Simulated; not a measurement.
# Na+ + FLi (NaLiF+): an exchange reaction of three atoms

A grid of calculations on Na+ + FLi (the system Na + FLi), charge +1, to see where the energy is lowest and how it rises around there.

The runs use an electronic-structure code; RHF/def2-TZVPD.

**1. Reference run: LiF, relaxed**

File input.yaml:

```yaml
crystal:
  periodic: [false, false, false]
  atoms:
    - { symbol: F, position_ang: [0.0, 0.0, 0.0] }
    - { symbol: Li, position_ang: [1.88, 0.0, 0.0] }
basis:
  gaussian: { orbitals: def2-TZVPD }
hamiltonian:
  xc: hf
output:
  forces: true
relax:
  f_tol: 0.003
  max_steps: 120
```

Started as:

```console
> dft run input.yaml --threads 1 --pin off --max-ram 2560MiB --backend cpu --events-out ev --progress --plain --runs-dir out
```

Standard output (excerpt; [...] marks lines left out):

```text
Warning: RAYON_NUM_THREADS=1 ignored (pool sized by the plan → 1); use --threads N
[...]
Functional definition: HF
[...]
411 factors; their error is unknown
[...]
mean field -2910.76757906 eV, -106.9687355413 hartree, gradient 2.2e-5 eV, S^2 0.000000; 0 other end points of the search recorded, 0 dependent functions left out
[...]
reference -2910.76757906 eV, -106.9687355413 hartree; 6, 6 occupied and 51, 51 virtual orbitals, 411 factors
relax step   1: F+E_penalty+E_count = -2910.76757906 eV  Δ(F+E_penalty+E_count) = +0.000e0 eV  max|allowed force component| = 2.467e0 eV/Å  Δτ_max = 0.0000 Å  (28 SCF iters, accepted)
[...]
relax step   5: F+E_penalty+E_count = -2911.27543618 eV  Δ(F+E_penalty+E_count) = -1.513e-3 eV  max|allowed force component| = 2.073e-2 eV/Å  Δτ_max = 0.0063 Å  (27 SCF iters, accepted)
[...]
relax step   6: F+E_penalty+E_count = -2911.27544935 eV  Δ(F+E_penalty+E_count) = -1.317e-5 eV  max|allowed force component| = 7.964e-5 eV/Å  Δτ_max = 0.0006 Å  (27 SCF iters, accepted)
411 factors; their error is unknown
[...]
mean field -2911.27544935 eV, -106.9873994303 hartree, gradient 1.1e-5 eV, S^2 0.000000; 1 other end points of the search recorded, 0 dependent functions left out
[...]
reference -2911.27544935 eV, -106.9873994303 hartree; 6, 6 occupied and 51, 51 virtual orbitals, 411 factors
Total energy: -2911.27544935 eV, -106.9873994303 hartree
Atom 0 at     0.159658    -0.000000    -0.000000 Å, force     0.000080    -0.000000     0.000000 eV/Å
Atom 1 at     1.720342     0.000000     0.000000 Å, force    -0.000080     0.000000    -0.000000 eV/Å
Dipole moment:     1.344091    -0.000000    -0.000000 e Å
```

Wall time 2.1 s (1 thread of Arm Neoverse N1, shared host); peak memory 0.086 GiB.

Along the way:

| step | energy from step 1 (eV) | largest force component (eV/Å) |
| --- | --- | --- |
| 1 | 0.0000 | 2.4666 |
| 2 | -0.4002 | 1.5195 |
| 3 | -0.4208 | 1.9961 |
| 4 | -0.5063 | 0.2184 |
| 5 | -0.5079 | 0.0207 |
| 6 | -0.5079 | 0.0001 |

The bond:

| bond | before (Å) | after (Å) | change (Å) |
| --- | --- | --- | --- |
| F1–Li2 | 1.880 | 1.561 | -0.319 |

**2. Setting up the map**

- distance Na1–F2: 17 values from 1.808 to 3.808 Å
- distance F2–Li3: 17 values from 1.504 to 3.504 Å

Nothing else is relaxed (the angle Na1–F2–Li3 is fixed at 180 degrees). Energies count from Na with charge +1 far from the relaxed FLi (each part in its own basis).

Of the runs on the grid, 3 are shown in the steps below; the others differ only in the two coordinates.

**3. Point distance Na1–F2 = 2.894 Å, distance F2–Li3 = 2.063 Å**

File input.yaml:

```yaml
crystal:
  periodic: [false, false, false]
  atoms:
    - { symbol: Na, position_ang: [-2.894, 0.0, 0.0] }
    - { symbol: F, position_ang: [0.0, 0.0, 0.0] }
    - { symbol: Li, position_ang: [2.063, 0.0, 0.0] }
total_charge: 1
basis:
  gaussian: { orbitals: def2-TZVPD }
hamiltonian:
  xc: hf
output:
  forces: true
```

Started as:

```console
> dft run input.yaml --threads 1 --pin off --max-ram 2560MiB --backend cpu --events-out ev --progress --plain --runs-dir out
```

Standard output (excerpt; [...] marks lines left out):

```text
Warning: RAYON_NUM_THREADS=1 ignored (pool sized by the plan → 1); use --threads N
[...]
[... 1 set-up line as earlier in the session ...]
[...]
768 factors; their error is unknown
[...]
mean field -7311.39521253 eV, -268.6888182188 hartree, gradient 1.9e-5 eV, S^2 0.000000; 0 other end points of the search recorded, 0 dependent functions left out
[...]
reference -7311.39521253 eV, -268.6888182188 hartree; 11, 11 occupied and 81, 81 virtual orbitals, 768 factors
Total energy: -7311.39521253 eV, -268.6888182188 hartree
Atom 0 at    -2.894000     0.000000     0.000000 Å, force     0.978317    -0.000000     0.000000 eV/Å
Atom 1 at     0.000000     0.000000     0.000000 Å, force     1.037798     0.000000    -0.000000 eV/Å
Atom 2 at     2.063000     0.000000     0.000000 Å, force    -2.016115    -0.000000     0.000000 eV/Å
Dipole moment:     0.207634     0.000000     0.000000 e Å
```

It took 1.1 s on 1 thread of Arm Neoverse N1, shared host; peak memory 0.12 GiB.

Energy on the map's scale: −82 kJ/mol.

**4. The run at distance Na1–F2 = 2.249 Å, distance F2–Li3 = 3.504 Å**

File input.yaml:

```yaml
crystal:
  periodic: [false, false, false]
  atoms:
    - { symbol: Na, position_ang: [-2.249, 0.0, 0.0] }
    - { symbol: F, position_ang: [0.0, 0.0, 0.0] }
    - { symbol: Li, position_ang: [3.504, 0.0, 0.0] }
total_charge: 1
basis:
  gaussian: { orbitals: def2-TZVPD }
hamiltonian:
  xc: hf
output:
  forces: true
```

Started as:

```console
> dft run input.yaml --threads 1 --pin off --max-ram 2560MiB --backend cpu --events-out ev --progress --plain --runs-dir out
```

Standard output (excerpt; [...] marks lines left out):

```text
Warning: RAYON_NUM_THREADS=1 ignored (pool sized by the plan → 1); use --threads N
[...]
[... 1 set-up line as earlier in the session ...]
[...]
768 factors; their error is unknown
[...]
mean field -7310.28064588 eV, -268.6478586500 hartree, gradient 2.0e-5 eV, S^2 0.000000; 0 other end points of the search recorded, 0 dependent functions left out
[...]
reference -7310.28064588 eV, -268.6478586500 hartree; 11, 11 occupied and 81, 81 virtual orbitals, 768 factors
Total energy: -7310.28064588 eV, -268.6478586500 hartree
Atom 0 at    -2.249000     0.000000     0.000000 Å, force     1.340362    -0.000000    -0.000000 eV/Å
Atom 1 at     0.000000     0.000000     0.000000 Å, force    -0.641926     0.000000     0.000000 eV/Å
Atom 2 at     3.504000     0.000000     0.000000 Å, force    -0.698436    -0.000000    -0.000000 eV/Å
Dipole moment:     1.962266     0.000000    -0.000000 e Å
```

It took 1.1 s on 1 thread of Arm Neoverse N1, shared host; peak memory 0.12 GiB.

Energy on the map's scale: 26 kJ/mol.

**5. Grid point distance Na1–F2 = 2.035 Å, distance F2–Li3 = 1.638 Å**

File input.yaml:

```yaml
crystal:
  periodic: [false, false, false]
  atoms:
    - { symbol: Na, position_ang: [-2.035, 0.0, 0.0] }
    - { symbol: F, position_ang: [0.0, 0.0, 0.0] }
    - { symbol: Li, position_ang: [1.638, 0.0, 0.0] }
total_charge: 1
basis:
  gaussian: { orbitals: def2-TZVPD }
hamiltonian:
  xc: hf
output:
  forces: true
```

Started as:

```console
> dft run input.yaml --threads 1 --pin off --max-ram 2560MiB --backend cpu --events-out ev --progress --plain --runs-dir out
```

Standard output (excerpt; [...] marks lines left out):

```text
Warning: RAYON_NUM_THREADS=1 ignored (pool sized by the plan → 1); use --threads N
[...]
[... 1 set-up line as earlier in the session ...]
[...]
768 factors; their error is unknown
[...]
mean field -7312.77210348 eV, -268.7394180279 hartree, gradient 1.4e-5 eV, S^2 0.000000; 0 other end points of the search recorded, 0 dependent functions left out
[...]
reference -7312.77210348 eV, -268.7394180279 hartree; 11, 11 occupied and 81, 81 virtual orbitals, 768 factors
Total energy: -7312.77210348 eV, -268.7394180279 hartree
Atom 0 at    -2.035000     0.000000     0.000000 Å, force     0.016551    -0.000000    -0.000000 eV/Å
Atom 1 at     0.000000     0.000000     0.000000 Å, force     0.042053     0.000000     0.000000 eV/Å
Atom 2 at     1.638000     0.000000     0.000000 Å, force    -0.058604    -0.000000    -0.000000 eV/Å
Dipole moment:     0.319464     0.000000    -0.000000 e Å
```

Wall time 1.1 s (1 thread of Arm Neoverse N1, shared host); peak memory 0.12 GiB.

Energy on the map's scale: −215 kJ/mol.

**6. All points together**

289 points were computed. Energies in kJ/mol, from Na with charge +1 far from the relaxed FLi (each part in its own basis); the table lists every other line.

```
distance F2–Li3 (Å) ↓, distance Na1–F2 (Å) →  1.808  1.942  2.138  2.367  2.620  2.894  3.184  3.489  3.808
                                       3.504     17      3     13     42     78    115    148    177    202
                                       3.185     −5    −20    −11     17     52     87    119    146    170
                                       2.880    −32    −48    −40    −14     20     53     83    109    132
                                       2.590    −65    −81    −75    −50    −19     13     41     66     87
                                       2.316   −103   −120   −116    −93    −63    −34     −7     16     36
                                       2.063   −143   −161   −158   −137   −110    −82    −57    −35    −18
                                       1.834   −177   −197   −195   −176   −150   −124   −101    −81    −64
                                       1.638   −191   −212   −212   −194   −170   −145   −124   −105    −90
                                       1.504   −178   −200   −201   −184   −161   −138   −117   −100    −85
```

On the same grid, largest force on an atom (eV/Å):

```tsv
distance F2–Li3 (Å) ↓, distance Na1–F2 (Å) →	1.808	1.942	2.138	2.367	2.620	2.894	3.184	3.489	3.808
3.504	2.79	0.87	1.05	1.47	1.46	1.29	1.08	0.89	0.92
3.185	3.02	1.11	0.99	1.41	1.41	1.24	1.07	1.12	1.16
2.880	3.31	1.41	1.11	1.34	1.34	1.29	1.35	1.40	1.45
2.590	3.65	1.75	1.40	1.46	1.53	1.60	1.66	1.72	1.77
2.316	3.98	2.09	1.67	1.74	1.82	1.89	1.96	2.03	2.08
2.063	4.15	2.28	1.78	1.86	1.94	2.02	2.09	2.16	2.22
1.834	3.86	2.00	1.42	1.50	1.58	1.67	1.74	1.81	1.88
1.638	2.67	0.76	0.52	0.96	0.98	0.86	0.70	0.56	0.58
1.504	2.75	2.14	2.50	2.85	2.78	2.58	2.35	2.14	1.96
```

**7. Outcome**

| quantity | value |
| --- | --- |
| lowest point | distance Na1–F2 = 2.035 Å, distance F2–Li3 = 1.638 Å, −215 kJ/mol |
| highest computed point | distance Na1–F2 = 3.808 Å, distance F2–Li3 = 3.504 Å, 416 kJ/mol above the lowest |
| largest force on an atom (eV/Å) | 0.06 at distance Na1–F2 = 2.035 Å, distance F2–Li3 = 1.638 Å to 4.15 at distance Na1–F2 = 1.808 Å, distance F2–Li3 = 2.063 Å; 0.06 at the lowest point |
| time for the whole task | 5.2 min on 1 thread, shared host |

In words: The lowest computed point is at distance Na1–F2 = 2.035 Å, distance F2–Li3 = 1.638 Å, −215 kJ/mol from Na with charge +1 far from the relaxed FLi (each part in its own basis). No other kind of well shows on this grid. The highest computed point, distance Na1–F2 = 3.808 Å, distance F2–Li3 = 3.504 Å, lies 416 kJ/mol above the lowest. Round the minimum the two coordinates are nearly uncoupled. 
